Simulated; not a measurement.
Reaction (substitution at a C–C bond): `N=CCC=N` + CH₃OH → `COCC=N` + `C=N`

Computed with an electronic-structure code on PBE0-D4/def2-TZVP structures; ΔE is electronic, products minus reactants. CBS: MP2 limit from def2 TZ/QZ plus the TZ coupled-cluster correction, frozen cores. This one scheme is used for every species. Each species was taken in one conformer, which may not be the lowest.

| species | CCSD(T)/CBS(def2) energy (Eh) |
| --- | --- |
| `N=CCC=N` | -227.12737 |
| CH₃OH | -115.61712 |
| `COCC=N` | -248.19710 |
| `C=N` | -94.52360 |

Work out ΔE.

ΔE = (-248.19710) + (-94.52360) − (-227.12737) − (-115.61712) = 0.02379 Eh = +0.65 eV.

Largest T1 diagnostic among the species: 0.013.

Wall-clock times of runs on species here: PBE0-D4/def2-TZVP vibrational analysis (2 runs), 11 to 29 s each. They ran on 2 threads (processor not recorded). Development build of the program.
